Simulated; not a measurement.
Input:

Input:
```yaml
crystal:
  periodic: [false, false, false]
  atoms:
    - {symbol: S, position_ang: [-0.00000000, -0.00000000, -0.07936290]}
    - {symbol: H, position_ang: [0.00000000, 0.00000000, 1.26980637]}
basis:
  gaussian:
    orbitals: def2-TZVPD
hamiltonian:
  xc: {name: r2SCAN}
total_charge: -1
output: {forces: true}
```

Task: Which total energy does the run end on?

Result: -398.80760 Eh (r2SCAN/def2-TZVPD). The basis has 55 functions.
